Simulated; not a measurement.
Two isomers of C4H12N2: A = `CCC(N)CN`, B = `CC(C)(N)CN`.

Computed with an electronic-structure code on PBE0-D4/def2-TZVP structures; ΔE is electronic, products minus reactants. CBS: MP2 limit from def2 TZ/QZ plus the TZ coupled-cluster correction, frozen cores. DFT in def2-TZVPP. B3LYP here is the variant with VWN-RPA as its local correlation; programs differ in this. One conformer a species, not always the lowest.

A:

Z-matrix (Å, degrees):
```
C
C 1 1.518
H 1 1.091 2 110.7
H 1 1.094 2 110.9 3 119.3
H 1 1.092 2 111.3 3 -120.8
C 2 1.522 1 113.7 3 -56.6
H 2 1.095 1 110.1 3 -178.8
H 2 1.098 1 109.9 3 65.0
C 6 1.532 2 110.5 1 -170.5
N 6 1.456 2 109.5 1 62.7
H 6 1.100 2 108.1 1 -52.9
N 9 1.450 6 116.7 2 179.2
H 9 1.097 6 108.5 2 -58.6
H 9 1.096 6 108.9 2 56.6
H 10 1.012 6 111.1 2 -174.6
H 10 1.015 6 110.3 2 66.4
H 12 1.012 9 111.1 6 61.2
H 12 1.013 9 111.0 6 -58.3
```

B:

```xyz
18

C     0.141    0.149    1.490
C    -0.252    0.123    0.021
C    -1.682   -0.389   -0.126
N    -0.081    1.476   -0.512
C     0.687   -0.794   -0.783
N     2.091   -0.447   -0.775
H     1.154    0.535    1.614
H    -0.535    0.793    2.061
H     0.090   -0.853    1.924
H    -1.790   -1.402    0.274
H    -2.384    0.259    0.406
H    -1.977   -0.414   -1.180
H    -0.479    1.537   -1.443
H    -0.573    2.150    0.063
H     0.336   -0.791   -1.824
H     0.572   -1.822   -0.427
H     2.509   -0.667    0.119
H     2.175    0.556   -0.902
```

Question: Which isomer does CCSD(T)/CBS put lower? Give the gap. (Best estimate.)

Answer: the program gave: B, by 4.1 kcal/mol.

Question: Give E(B) − E(A) in kcal/mol with CCSD(T)/def2-SVP, PBE-D4, B3LYP-D4, MP2/def2-TZVPP, CCSD/def2-TZVPP, BLYP-D4, B2PLYP. (An estimate is asked.)

Answer: the program gave: CCSD(T)/def2-SVP -4.9, PBE-D4 -3.3, B3LYP-D4 -3.3, MP2/def2-TZVPP -5.1, CCSD/def2-TZVPP -4.0, BLYP-D4 -3.4, B2PLYP -3.2. None reverses the order clearly.

Largest T1 diagnostic: 0.009.

In def2-TZVPP, CCSD(T) changes the Hartree–Fock value by −2.6 kcal/mol (the triples alone add −0.4 kcal/mol) and MP2 changes it by −3.2 kcal/mol. At CCSD(T), def2-SVP lies −0.9 kcal/mol from the extrapolated value and def2-TZVPP −0.3 kcal/mol.

Wall-clock times of runs on species here (18 atoms): BLYP-D4/def2-TZVPP single point (2 runs), 2.9 to 20 s each; CCSD(T)/def2-SVP single point (2 runs), 3.4 to 20 s each; PBE0-D4/def2-TZVPP single point (2 runs), 4 to 22 s each; B3LYP-D4/def2-TZVPP single point (2 runs), 4.9 to 31 s each; CCSD(T)/def2-TZVPP single point (2 runs), 17 to 28 s each; PBE0-D4/def2-TZVP relaxation (2 runs), 31 to 38 s each. They ran on one NVIDIA H100 GPU, with 2 threads of AMD EPYC 7R13. The hosts and some GPUs were shared, and the program was a development build.
